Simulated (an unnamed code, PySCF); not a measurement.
Atomisation energy: 12 cases among radicals of silanes and organosilanes, in kcal/mol, species as SMILES. Conventions: LANL2DZ with its own core potentials from Na on; UHF or UKS for open shells; non-relativistic; 6-311+G** with 5d, 6d on Na to Ar in the unnamed code; atomisation electronic, to ground-state atoms; frozen cores in correlated levels; spin-orbit terms left out; dispersion terms only where a functional's name holds one; six Cartesian d functions in 6-31G* and its kin unless marked 5d. CBS marks a two-point X^-3 extrapolation of the correlation energy; Hartree-Fock from the larger set. The bracket is a focal-point correction in the basis named. First-principles rows: single points at B3LYP-D3(BJ) geometries (unnamed code).

Coupled cluster (unnamed code) is a level with limits of its own, used here on species with T1 under 0.025 (0.045 for open shells) and stable references: (a) RI-MP2/CBS(cc-pV(T+d)Z,cc-pV(Q+d)Z)+[CCSD(T)-MP2]/cc-pV(T+d)Z; (b) RI-MP2/CBS(def2-TZVPPD,def2-QZVPPD)+[CCSD(T)-MP2]/def2-TZVPPD; (c) CCSD(T)/CBS(aug-cc-pV(T+d)Z,aug-cc-pV(Q+d)Z); (d) CCSD(T)/CBS(cc-pV(T+d)Z,cc-pV(Q+d)Z); (e) CCSD(T)/CBS(def2-TZVPPD,def2-QZVPPD).

```csv
species,atoms,coupled cluster,difference of B3LYP/6-31G* (unnamed code),difference of HF/6-311+G** (unnamed code),difference of PBE/3-21G (unnamed code),difference of BP86/def2-SVP (PySCF),difference of MP2/LANL2DZ (unnamed code),difference of PBE/def2-TZVPD (unnamed code),difference of r2SCAN-D4/def2-TZVPD (unnamed code + dftd4)
[SiH3] (SiH3),4,228.4 (e),-2.7,-51.3,-14.8,1.6,-41.4,-5.9,1.3
C[SiH2] (CH5Si),7,531.2 (b),-4.6,-124.0,-8.1,9.4,-81.1,-1.0,2.8
CC[SiH2],10,822.6 (c),-5.2,-195.3,-1.4,18.5,-121.1,3.5,3.5
C[SiH2][SiH2],10,746.7 (c),-11.9,-177.8,-22.9,7.2,-122.8,-6.6,2.4
[CH2]C[SiH3],10,813.5 (c),-6.4,-190.7,-9.7,17.0,-126.6,2.0,4.5
C[CH][SiH3],10,815.7 (c),-4.9,-189.6,-10.0,17.5,-127.3,2.1,4.7
C[SiH][SiH3],10,745.6 (c),-11.5,-177.8,-22.1,7.7,-122.8,-5.9,2.7
[CH2][SiH](C)[SiH3],13,1036.6 (d),-15.5,-245.3,-24.5,12.0,-165.5,-4.7,3.9
[SiH2][SiH](C)C,13,1051.0 (d),-15.4,-251.6,-17.2,13.4,-162.2,-3.2,3.3
C[Si]([SiH3])[SiH3],13,961.4 (d),-19.4,-232.5,-35.9,5.4,-164.4,-11.7,2.3
[SiH3]C[SiH2][CH2],13,1036.8 (d),-18.1,-244.1,-31.6,8.6,-167.9,-8.6,2.2
CC(C)(C)[SiH2],16,1412.5 (a),-11.2,-343.1,9.8,32.0,-202.3,8.2,3.1
```

```csv
level,cases,mean signed difference,mean absolute difference,median absolute difference,largest absolute difference
B3LYP/6-31G* (unnamed code),12,-10.57,10.57,11.35,19.4
HF/6-311+G** (unnamed code),12,-201.92,201.92,193.00,343.1
PBE/3-21G (unnamed code),12,-15.70,17.33,16.00,35.9
BP86/def2-SVP (PySCF),12,12.53,12.53,10.70,32.0
MP2/LANL2DZ (unnamed code),12,-133.78,133.78,126.95,202.3
PBE/def2-TZVPD (unnamed code),12,-2.65,5.28,5.30,11.7
r2SCAN-D4/def2-TZVPD (unnamed code + dftd4),12,3.06,3.06,2.95,4.7
```

B3LYP/6-31G* lies above in 0 of 12 cases and within 2 kcal/mol in 0; mean signed difference -10.57 kcal/mol, mean absolute 10.57 kcal/mol (6.74 over the 7 cases of up to 10 atoms, 15.92 over the larger). These figures hold for the species listed.

How the rows were picked: cases drawn at random among the computed members of the class with clean coupled-cluster diagnostics. The batch they came from held 20 cases of this property in the class: 0 with a tabulated value, 14 with clean coupled cluster alone, 6 with neither, which enter no statistics. The levels are drawn from those run on every case listed, the commonest habits more often. No case is left out for the size of its miss. Left out are saddle points of the reference geometry, anions that the best level run finds unbound, excited spin states, species near biochemistry, 298 K rows of species without real B3LYP wavenumbers, cases with under five habitual levels, runs that failed or that the program found above a lower state of the same kind, table entries that another table contradicts, and a share of species set aside by lot.
